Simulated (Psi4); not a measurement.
C2H3O2, charge -1, singlet, at the geometry of the source list (a gas-phase anion, which may not be bound at this level); Psi4 with MP2/pcseg-1.

The Psi4 input:
```
memory 2 GB

molecule mol {
-1 1
  C    -1.055288   -0.067338    0.000000
  O    -0.835098   -1.261681    0.000000
  O    -0.124079    0.903369    0.000000
  H    -2.052439    0.391126    0.000000
  C     1.232820    0.413815    0.000000
  H     1.417042   -0.189644    0.889397
  H     1.417042   -0.189644   -0.889397
}

set basis pcseg-1
set reference rhf

energy('mp2')
print_variables()
```

Q: What does Psi4 print? Leave out banner, timings and long lists.

A: 
```
    SCF Algorithm Type (re)set to DF.

   => Loading Basis Set <=

    Name: PCSEG-1
    Role: ORBITAL
    Keyword: BASIS

         ---------------------------------------------------------
                                   SCF
               by Justin Turney, Rob Parrish, Andy Simmonett
                          and Daniel G. A. Smith
                              RHF Reference
         ---------------------------------------------------------

  ==> Geometry <==

    Molecular point group: cs
    Full point group: Cs

    Geometry (in Angstrom), charge = -1, multiplicity = 1:

       Center              X                  Y                   Z               Mass
    ------------   -----------------  -----------------  -----------------  -----------------
         C           -0.844762442034    -0.040877607178     0.000000000000    12.000000000000
         O           -0.624572442034    -1.235220607178     0.000000000000    15.994914619570
         O            0.086446557966     0.929829392822     0.000000000000    15.994914619570
         H           -1.841913442034     0.417586392822     0.000000000000     1.007825032230
         C            1.443345557966     0.440275392822     0.000000000000    12.000000000000
         H            1.627567557966    -0.163183607178     0.889397000000     1.007825032230
         H            1.627567557966    -0.163183607178    -0.889397000000     1.007825032230

  Running in cs symmetry.

  Rotational constants: A =      0.65832  B =      0.25134  C =      0.18838 [cm^-1]
  Rotational constants: A =  19735.95842  B =   7534.99046  C =   5647.38035 [MHz]
  Nuclear repulsion =  114.081714506359233

  Charge       = -1
  Multiplicity = 1
  Electrons    = 32
  Nalpha       = 16
  Nbeta        = 16

  ==> Algorithm <==

  SCF Algorithm Type is DF.
  DIIS enabled.
  MOM disabled.
  Fractional occupation disabled.
  Guess Type is SAD.
  Energy threshold   = 1.00e-08
  Density threshold  = 1.00e-08
  Integral threshold = 1.00e-12

  ==> Primary Basis <==

  Basis Set: PCSEG-1
    Blend: PCSEG-1
    Number of shells: 33
    Number of basis functions: 71
    Number of Cartesian functions: 75
    Spherical Harmonics?: true
    Max angular momentum: 2

   => Loading Basis Set <=

    Name: (PCSEG-1 AUX)
    Role: JKFIT
    Keyword: DF_BASIS_SCF

  ==> Integral Setup <==

  SCF_SUBTYPE=INCORE selected. In-core MEM_DF algorithm will be used.
  Using in-core AOs.

  ==> MemDFJK: Density-Fitted J/K Matrices <==

    J tasked:                   Yes
    K tasked:                   Yes
    wK tasked:                   No
    Algorithm:                 Core
    Schwarz Cutoff:           1E-12
    Mask sparsity (%):       0.2380
    Fitting Condition:        1E-10

   => Auxiliary Basis Set <=

  Basis Set: (PCSEG-1 AUX)
    Blend: DEF2-UNIVERSAL-JKFIT
    Number of shells: 118
    Number of basis functions: 358
    Number of Cartesian functions: 424
    Spherical Harmonics?: true
    Max angular momentum: 4

  Minimum eigenvalue in the overlap matrix is 1.5606522368E-02.
  Reciprocal condition number of the overlap matrix is 3.4252441067E-03.
    Using symmetric orthogonalization.

  ==> Pre-Iterations <==

  SCF Guess: Superposition of Atomic Densities via on-the-fly atomic UHF (no occupation information).

   -------------------------
    Irrep   Nso     Nmo
   -------------------------
     A'        49      49
     A"        22      22
   -------------------------
    Total      71      71
   -------------------------

  ==> Iterations <==

                           Total Energy        Delta E     RMS |[F,P]|

   @DF-RHF iter SAD:  -226.04349317063279   -2.26043e+02   0.00000e+00
   @DF-RHF iter   1:  -226.88336542486809   -8.39872e-01   1.07099e-02 ADIIS/DIIS
   @DF-RHF iter   2:  -226.98767975186976   -1.04314e-01   6.85099e-03 ADIIS/DIIS
   @DF-RHF iter   3:  -227.03961435982046   -5.19346e-02   1.03881e-03 ADIIS/DIIS
[...]

    Orbital Energies [Eh]
    ---------------------

    Doubly Occupied:

[...]
      13Ap    -0.029558

    Virtual:

[...]
      49Ap     4.020372

    Final Occupation by Irrep:
             Ap   App
    DOCC [    13,    3 ]
    NA   [    13,    3 ]
    NB   [    13,    3 ]

  @DF-RHF Final Energy:  -227.04156297881241

   => Energetics <=

    Nuclear Repulsion Energy =            114.0817145063592335
    One-Electron Energy =                -544.0282502096156350
    Two-Electron Energy =                 202.9049727244440078
    Total Energy =                       -227.0415629788124079

Computation Completed

Properties will be evaluated at   0.000000,   0.000000,   0.000000 [a0]

Properties computed using the SCF density matrix

 Multipole Moments:

 ------------------------------------------------------------------------------------
     Multipole            Electronic (a.u.)      Nuclear  (a.u.)        Total (a.u.)
 ------------------------------------------------------------------------------------

 L = 1.  Multiply by 2.5417464519 to convert [e a0] to [Debye]
 Dipole X            :         -3.6114620            1.3222665           -2.2891955
 Dipole Y            :         -0.4869966            0.0840478           -0.4029488
 Dipole Z            :          0.0000000            0.0000000            0.0000000
 Magnitude           :                                                    2.3243890

 ------------------------------------------------------------------------------------

  //>>>>>>>>>>>>>>>>>>>>>>>>>>>>>>>>>>>//
  //               DFMP2               //
  //<<<<<<<<<<<<<<<<<<<<<<<<<<<<<<<<<<<//

   => Loading Basis Set <=

    Name: (PCSEG-1 AUX)
    Role: RIFIT
    Keyword: DF_BASIS_MP2

	 --------------------------------------------------------
	                          DF-MP2
	      2nd-Order Density-Fitted Moller-Plesset Theory

	        Rob Parrish, Justin Turney, Andy Simmonett,
	           Ed Hohenstein, and C. David Sherrill
	 --------------------------------------------------------

   => Auxiliary Basis Set <=

  Basis Set: (PCSEG-1 AUX)
    Blend: DEF2-SVP-RI
    Number of shells: 82
    Number of basis functions: 234
    Number of Cartesian functions: 265
    Spherical Harmonics?: true
    Max angular momentum: 3

	 --------------------------------------------------------
	                 NBF =    71, NAUX =   234
	 --------------------------------------------------------
	   CLASS    FOCC     OCC    AOCC    AVIR     VIR    FVIR
	   PAIRS       0      16      16      55      55       0
	 --------------------------------------------------------

	-----------------------------------------------------------
	 ==================> DF-MP2 Energies <====================
	-----------------------------------------------------------
	 Reference Energy          =    -227.0415629788124079 [Eh]
	 Singles Energy            =      -0.0000000000000000 [Eh]
	 Same-Spin Energy          =      -0.1737826808927376 [Eh]
	 Opposite-Spin Energy      =      -0.4818766630959871 [Eh]
	 Correlation Energy        =      -0.6556593439887247 [Eh]
	 Total Energy              =    -227.6972223228011387 [Eh]
	-----------------------------------------------------------
	 ================> DF-SCS-MP2 Energies <==================
	-----------------------------------------------------------
	 SCS Same-Spin Scale       =       0.3333333333333333 [-]
	 SCS Opposite-Spin Scale   =       1.2000000000000000 [-]
	 SCS Same-Spin Energy      =      -0.0579275602975792 [Eh]
	 SCS Opposite-Spin Energy  =      -0.5782519957151845 [Eh]
	 SCS Correlation Energy    =      -0.6361795560127637 [Eh]
	 SCS Total Energy          =    -227.6777425348251711 [Eh]
	-----------------------------------------------------------

  Variable Map:
  ----------------------------------------------------------------------------
[...]
  Array Variable Map:
  ----------------------------------------------------------------------------
[...]
[...]
```
